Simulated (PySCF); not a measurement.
## Dipole moment and polarisability of `Cn1cccc1`

Compound: C5H7N.
Structure used (PBE0-D3(BJ)/def2-SVP), in Å, numbered top down from 1:
```
atom  x, y, z in Å
C1     1.716    0.551    0.360
N2     0.283    0.544    0.239
C3    -0.501   -0.576    0.181
C4    -1.806   -0.184   -0.032
C5    -1.808    1.234   -0.112
C6    -0.503    1.650    0.056
H7     2.047    1.505    0.792
H8     2.212    0.418   -0.615
H9     2.041   -0.257    1.031
H10   -0.066   -1.567    0.300
H11   -2.667   -0.846   -0.109
H12   -2.669    1.882   -0.263
H13   -0.069    2.648    0.062
```

Level: PBE0/def2-SVPD (PySCF), static field, nuclei fixed, core orbitals frozen in the response. The polarisability tensor in these axes (au):

```
x   80.02  0.10  4.07
y    0.10 70.27 -1.39
z    4.07 -1.39 45.98
```

Question: Give the principal values, the mean and the anisotropy Δα = √{½[(α1 − α2)² + (α2 − α3)² + (α1 − α3)²]}.

Answer: Principal values 45.42, 70.35 and 80.50 au; mean 65.42 au = 9.69 Å³ = 10.79 × 10⁻⁴⁰ C²·m²/J; Δα = 31.26 au (48 % of the mean).

Question: What is the dipole moment, and where does it point?

Answer: (2.13, 0.02, 0.27) D, 2.15 D in size, pointing from the negative to the positive side. Measured along this direction, the outermost atoms are H11 and H12 at the negative end and H9, H7 and H8 at the positive end.

Question: Rayleigh depolarisation ratio (linearly polarised light, static tensor)?

Answer: ρ = 3Δα²/(45ᾱ² + 4Δα²) = 2932.2/(192612 + 3909.7) = 0.0149.

Question: Traceless (Buckingham) quadrupole moment about the centre of nuclear charge: eigenvalues?

Answer: -6.99, 2.37, 4.62 D·Å. The values depend on the origin, since the dipole doesn't vanish. The electronic extent ⟨r²⟩ about the same centre is 511 bohr², a root-mean-square distance of 1.80 Å for the 44 electrons.

Question: What would n − 1 = 2πNα be for an ideal gas of these molecules at 298.15 K and 1 atm, electronic part alone?

Answer: N = p/kT = 2.4615 × 10¹⁹ cm⁻³, so n − 1 = 2π × N × 9.69 × 10⁻²⁴ cm³ = 1499 × 10⁻⁶ at long wavelengths.

Isolated species at its PBE0-D3(BJ)/def2-SVP geometry, gas phase.

The run behind these numbers computed excited states as well. On one thread, Arm Neoverse V1 (aarch64), no GPU, shared host with 32 logical CPUs at a one-minute load of 12, this took 21 s (with the writing of density and orbital grids) and 0.87 GiB of memory at its peak.
